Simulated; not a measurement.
Program: an electronic-structure code.

Input:

```yaml
crystal:
  periodic: [false, false, false]
  atoms:
    - { symbol: O, position_ang: [-0.235101, -1.604141, -0.906003] }
    - { symbol: C, position_ang: [0.308161, -0.637842, 0.022576] }
    - { symbol: F, position_ang: [1.311514, -1.302497, 0.699733] }
    - { symbol: C, position_ang: [-0.716124, 0.171591, 0.932871] }
    - { symbol: O, position_ang: [-0.356075, 1.449905, 0.272793] }
    - { symbol: C, position_ang: [0.695894, 0.798082, -0.544533] }
    - { symbol: H, position_ang: [-0.962033, -1.063209, -1.372296] }
    - { symbol: H, position_ang: [-1.786267, -0.091766, 0.807809] }
    - { symbol: H, position_ang: [-0.462884, 0.155199, 2.012906] }
    - { symbol: H, position_ang: [1.720588, 1.123952, -0.271346] }
    - { symbol: H, position_ang: [0.547627, 0.943726, -1.633911] }
magnetization:
  spin_polarized: true
  initial_magnetization: 1
basis:
  gaussian: { orbitals: STO-3G }
hamiltonian:
  xc: pbe0
  dispersion: d4
md:
  timestep: 0.5
  n_steps: 25
  ensemble: nvt_langevin
  temperature: 1000.0
  initial_velocities: maxwell_boltzmann
  seed: 415832
  friction: 0.02
scf:
  lower_state_search: "off"
```

Command:

```bash
$ dft run input.yaml --threads 1 --pin off --max-ram 2048MiB --backend cpu --events-out ev --progress --plain --runs-dir out
```

**Question.** Does this input run?

**Answer.** The input was rejected before any iteration.

```
Error: a molecule whose nuclei and cores have a total charge of 48 cannot have a net charge of 0 together with 1 unpaired electrons
```

Timing: the PBE0-D4/STO-3G dynamics run behind this (11 atoms in its input) lasted 0.03 s of wall time on one thread of Arm Neoverse V2. The host was shared, so the time is rough. The program was a development build.
